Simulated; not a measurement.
Input for the program: R-wB97M-V/def2-TZVPPD on CH4 (SMILES C) with ghost functions, monomers drawn apart or pushed together. Files ending in .json are basis or fitting sets from the Basis Set Exchange.

Input:
```yaml
crystal:
  periodic: [false, false, false]
  atoms:
    - {symbol: C, position_ang: [0.02743030, -0.00824191, 0.12951029]}
    - {symbol: H, position_ang: [-0.21483922, -1.06688245, 0.21922513]}
    - {symbol: H, position_ang: [-0.37781956, 0.53287977, 0.98270348]}
    - {symbol: H, position_ang: [1.10976027, 0.11449448, 0.09975830]}
    - {symbol: H, position_ang: [-0.40412800, 0.38253489, -0.79103829]}
basis:
  gaussian:
    orbitals: def2-TZVPPD.json
    ghost_atoms:
      - {symbol: C, position_ang: [0.24028967, -0.58956069, 3.50020943]}
      - {symbol: F, position_ang: [-0.44656538, 0.60801536, 3.33311100]}
      - {symbol: H, position_ang: [-0.43766644, -1.41584602, 3.28363032]}
      - {symbol: H, position_ang: [1.08531683, -0.60836822, 2.81164485]}
      - {symbol: H, position_ang: [0.59106943, -0.64966109, 4.53114665]}
hamiltonian:
  xc: {name: wB97M-V}
scf: {lower_state_search: off}
```

Program output:

```
WARN dft: RAYON_NUM_THREADS=1 ignored (pool sized by the plan → 1); use --threads N
Functional definition: wB97M-V
these checks for a lower state are left out or cut short: stability, starts, cluster_reference, orbital_swaps, neighbouring_geometries, increment
integrals: 0.13 GiB planned
914 factors; their error is unknown
integrals: 0.17 GiB planned
326 factors; integrals over basis functions are off by at most 3.5e-5 eV
mean field: 1.26 GiB planned
mean field evaluation 1: about -1099.4770 eV, gradient 3.4e1 eV
mean field evaluation 2: about -1100.6556 eV, gradient 2.3e1 eV
mean field evaluation 4: about -1101.8762 eV, gradient 1.1e-1 eV
mean field evaluation 8: about -1101.8678 eV, gradient 4.0e-2 eV
mean field -1101.86778389 eV, -40.4928941852 hartree, gradient 8.2e-6 eV, S^2 0.000000; 0 other end points of the search recorded, 0 dependent functions left out
reference -1101.86782341 eV, -40.4928956377 hartree; 5, 5 occupied and 228, 228 virtual orbitals, 914 factors
Total energy: -1101.86782341 eV, -40.4928956377 hartree
Checks for a lower state left out: stability, starts, cluster_reference, orbital_swaps, neighbouring_geometries, increment
```

Self-consistency was reached.

Cost: very roughly 8 core-seconds.
